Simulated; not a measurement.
# H3SSi: test of scalar relativity, by script

Aim: a test of scalar relativity, for H3SSi, run from a script.

Computed with the Python package of the program. The levels of theory stand in the script.

## Step 1: Starting point

Bond lengths: Si1–S2 2.066 Å, Si1–H3 1.490 Å, Si1–H4 1.473 Å, Si1–H5 1.529 Å. Angles: S2–Si1–H3 113.6°, S2–Si1–H4 109.1°, S2–Si1–H5 110.1°, H3–Si1–H4 110.5°, H3–Si1–H5 107.1°, H4–Si1–H5 106.1°.

No structure file is read: the coordinates are typed or built in the script.

## Step 2: The script

Contents of x2c_h3ssi.py:

```python
'''H3SSi with and without the spin-free two-component Hamiltonian.'''

import warnings

import dft
from ase import Atoms
import numpy as np

XC = 'b3lyp'

warnings.simplefilter('ignore', dft.DeckWarning)

atoms = Atoms(['Si', 'S', 'H', 'H', 'H'], positions=[
    (-0.0867, -0.0281, -0.0081),
    (1.9366, -0.3612, 0.2477),
    (-0.9333, -0.6644, 1.0401),
    (-0.4868, -0.4926, -1.3477),
    (-0.38, 1.4726, 0.0266),
])
system = dft.Crystal.molecule_from_ase(atoms)

setup = (
    system.calculation()
    .functional(XC)
    .spin('collinear', total=1)
    .forces()
)
# a set contracted for a scalar-relativistic Hamiltonian goes with the relativistic run
sets = {'none': 'cc-pVTZ', 'scalar': 'cc-pVTZ-DK'}
found = {kind: setup.basis(gaussian=basis).pseudopotentials(relativity=kind).run().report for kind, basis in sets.items()}
for kind, each in found.items():
    dipole = 4.803205 * np.linalg.norm(each['charge_distribution']['dipole_moment_e_ang'])
    print(f'{kind:7s} E = {each["free_energy_ev"]:.4f} eV  dipole {dipole:.3f} D  largest force component {np.abs(each["forces_ev_ang"]).max():.4f} eV/A')
print(f'relativity lowers the total energy by {found["none"]["free_energy_ev"] - found["scalar"]["free_energy_ev"]:.3f} eV')
```

## Step 3: The input behind the calls

The package turns the script's settings into the engine's input (first run):

```yaml
crystal:
  periodic: [false, false, false]
  atoms:
    - { symbol: Si, position_ang: [-0.0867, -0.0281, -0.0081] }
    - { symbol: S, position_ang: [1.9366, -0.3612, 0.2477] }
    - { symbol: H, position_ang: [-0.9333, -0.6644, 1.0401] }
    - { symbol: H, position_ang: [-0.4868, -0.4926, -1.3477] }
    - { symbol: H, position_ang: [-0.38, 1.4726, 0.0266] }
basis:
  gaussian:
    orbitals: cc-pVTZ
hamiltonian:
  xc: b3lyp
  pseudopotentials:
    relativity: none
magnetization:
  spin_polarized: true
  initial_magnetization: 1.0
output:
  forces: true
```

## Step 4: Launch

Command:

```
$ python x2c_h3ssi.py
```

The program printed:

```text
none    E = -18763.0334 eV  dipole 0.801 D  largest force component 1.4551 eV/A
scalar  E = -18809.2331 eV  dipole 0.787 D  largest force component 1.4585 eV/A
relativity lowers the total energy by 46.200 eV
```

It took 26 s on 1 thread of Arm Neoverse V1, shared host; peak memory 0.36 GiB.

## Step 5: Inputs of later runs

The engine's inputs for the other runs:

Run 2, against run 1:

```diff
@@ -11 +11 @@
-    orbitals: cc-pVTZ
+    orbitals: cc-pVTZ-DK
@@ -15 +15 @@
-    relativity: none
+    relativity: scalar
```

## Step 6: The engine's runs

The 2 runs, in the order started:

```tsv
run	basis	relativity	energy (eV)	<S²>	SCF cycles	CPU time (s)
1	cc-pVTZ	none	-18763.0334	0.75	38	11
2	cc-pVTZ-DK	scalar	-18809.2331	0.75	40	14
```

## Step 7: Outcome

| quantity | value |
| --- | --- |
| relativistic lowering of the total energy | 46.200 eV |
| runs compared | 2 |

The total moves by -46.2 eV, nearly all in the cores, and the dipole from 0.80 to 0.79 D. Notes:
- The geometry is a force-field or estimated start, not a minimum of this method. The basis set changes with the Hamiltonian (a set recontracted for scalar relativity), and most of the change in the total lies in the cores.
- b3lyp holds the VWN-RPA fit, as in Gaussian; the form of ORCA and Turbomole is b3lyp5.
